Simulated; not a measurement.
A made-up structure of C3H5S (charge +1), closed shell:

```xyz
9
angstrom
C 0.0206 0.2277 -0.9057
C -0.2660 -0.0118 0.4898
C 1.0243 -0.4499 0.0105
S -1.2303 0.0725 1.7780
H 0.1878 1.2602 -1.2052
H -0.5256 -0.3719 -1.6310
H 1.1820 -1.5228 -0.0766
H 1.8944 0.1085 0.3492
H 0.0194 0.1079 -1.9589
```

It is relaxed with PBE-D4/def2-SVP and then PBE0-D4/def2-TZVP. Atoms count as bonded within 1.22 times the sum of their covalent radii (H–H: 0.88 Å). The end point is not checked to be a true minimum.

Question: Does its bonding change? (Judge from chemistry; the calculation decides.)

Answer: By the calculation: Yes. Formed: none; broken: C1–C2, H6–H9.

Where it ends: The first stage lowers the energy by 4.62 eV in 11 steps. It ends as C₃H₅S ([CH3][CH2][C][S]), total charge +1:
C1  (0.161, 0.226, -1.363)
C2  (-0.163, -0.183, 1.047)
C3  (0.713, -0.370, -0.049)
S4  (-1.106, 0.030, 2.178)
H5  (0.016, 1.301, -1.271)
H6  (-0.779, -0.249, -1.640)
H7  (0.889, -1.453, -0.139)
H8  (1.677, 0.085, 0.228)
H9  (0.897, 0.033, -2.142)
(Å)

Labels in which every atom is bracketed show which atoms are joined, not bond orders.

For scale, one of the runs: PBE0-D4/def2-TZVP relaxation, 160 basis functions, launched by `dft run in.yaml --threads 2 --pin off --events-out ev --progress --plain --max-ram 4352MiB`. The run took about 24 s on 2 CPU threads of an Arm Neoverse V1 (shared host).
